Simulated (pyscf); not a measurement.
HO–SiH₂–O–SiH₂–OH (SMILES O[SiH2]O[SiH2]O) → H₄O₃Si₂ (SMILES O[SiH]1O[SiH2]O1) + H₂ (SMILES [H][H]) (concerted two-bond exchange; singlet surface; H–O, H–Si broken, O–Si, H–H formed). Structures and frequencies: ωB97X-D3(BJ)/def2-SVP in PySCF. Electronic energies, without zero-point energy, in kJ/mol from the reactant's lowest minimum found.

```json
[
 {"level": "ωB97X-D3(BJ)/def2-TZVP", "barrier": "___", "reaction energy": "___"},
 {"level": "PBE/def2-TZVP", "barrier": "196.9", "reaction energy": "+14.8"},
 {"level": "r²SCAN/def2-TZVP", "barrier": "209.8", "reaction energy": "+15.7"},
 {"level": "B3LYP-D3(BJ)/def2-TZVP", "barrier": "232.3", "reaction energy": "+27.5"},
 {"level": "PBE0-D3(BJ)/def2-TZVP", "barrier": "___", "reaction energy": "+25.3"},
 {"level": "M06-2X/def2-TZVP", "barrier": "231.2", "reaction energy": "+18.0"}
]
```

Question: Complete the blanks.

Answer: 
- ωB97X-D3(BJ)/def2-TZVP, barrier: 225.8
- ωB97X-D3(BJ)/def2-TZVP, reaction energy: +18.7
- PBE0-D3(BJ)/def2-TZVP, barrier: 214.5

The functionals in the table span 35.3 kJ/mol in this barrier, from PBE to B3LYP-D3(BJ). On the product side the descent ends in a loose complex of the ring and H₂, 1.6 kJ/mol over the separated species and 205.6 kJ/mol under the saddle at ωB97X-D3(BJ)/def2-TZVP. Cyclic H₄O₃Si₂ (SMILES O[SiH]1O[SiH2]O1) is a four-membered Si₂O₂ ring closed by the new O–Si bond; its two Si atoms lie close together across the ring. This is the saddle that the search found; another between the same sides may lie lower.
